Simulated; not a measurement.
Gas-phase electronic energies from the program, PBE0-D4/def2-TZVP geometries. CBS: MP2 limit from def2 TZ/QZ plus the TZ coupled-cluster correction, frozen cores. This one scheme is used for every species. DFT in def2-TZVPP. HSE06 is defined as in plane-wave codes. Each species was taken in one conformer, which may not be the lowest.

`C=C(F)SC` + HCl → `C=C(F)Cl` + CH₃SH  (substitution at a C–S bond)

| level | ΔE (eV) |
| --- | --- |
| B97M-V | 0.32 |
| HSE06 | 0.28 |
| HF/def2-QZVPP | 0.25 |
| CCSD/CBS(def2) | 0.33 |

(1) What does CCSD(T)/CBS give? (An estimate is asked.)

Largest T1 diagnostic among the species: 0.012.

Answers

(1) Computed: +0.34 eV. The listed levels differ from it by -0.02, -0.06, -0.09, -0.01 eV.

In def2-TZVPP, CCSD(T) changes the Hartree–Fock value by +0.08 eV (the triples alone add +0.02 eV) and MP2 changes it by +0.10 eV. At CCSD(T), def2-SVP lies −0.04 eV from the extrapolated value and def2-TZVPP −0.02 eV. The D4 term adds +0.06 eV with B3LYP and +0.03 eV with PBE0; it sums over pairs of atoms, weighted by their polarisabilities, and B3LYP, whose exchange is more repulsive, gets the larger term.

B3LYP here is the variant with VWN-RPA as its local correlation; programs differ in this.

CCSD(T)/CBS has its own doubt, a few kJ/mol and more with outer-core shells, so smaller differences from it don't rank the levels.

Wall times of runs on species here (2 to 10 atoms): CCSD(T)/def2-SVP single point (4 runs), 0.1 to 3.2 s each; B97M-V/def2-TZVPP single point (4 runs), 0.7 to 7 s each; PBE0-D4/def2-TZVP relaxation (4 runs), 0.65 to 43 s each; PBE0-D4/def2-TZVP vibrational analysis (4 runs), 1.5 to 88 s each. They ran on 2 to 4 threads of Intel Xeon 6975P-C or Intel Xeon Platinum 8488C (where recorded). Some hosts were shared, and the program was a development build.
